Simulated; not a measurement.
Results of r²SCANh (PAW) for rock-salt SrS.

Settings: plane-wave cutoff 520 eV, 8×8×8 k mesh, Fermi–Dirac smearing 0.01 eV, scalar-relativistic PAW data made under PBE.

Properties against volume:

```
V (Å³/atom)  P (GPa)  direct gap at Γ (eV)  smallest gap on the k mesh (eV)
-----------  -------  --------------------  -------------------------------
26.142          3.05                 5.203                            3.399
26.724          1.67                 5.067                            3.449
27.518          0.01                 4.890                            3.509
28.206         -1.23                 4.745                            3.556
28.894         -2.31                 4.607                            3.598
```

The fundamental gap (3.51 eV at the equilibrium volume, on the SCF mesh) lies elsewhere than Γ–Γ.

Spin–orbit coupling is not included.

The program is a code for electronic structure.
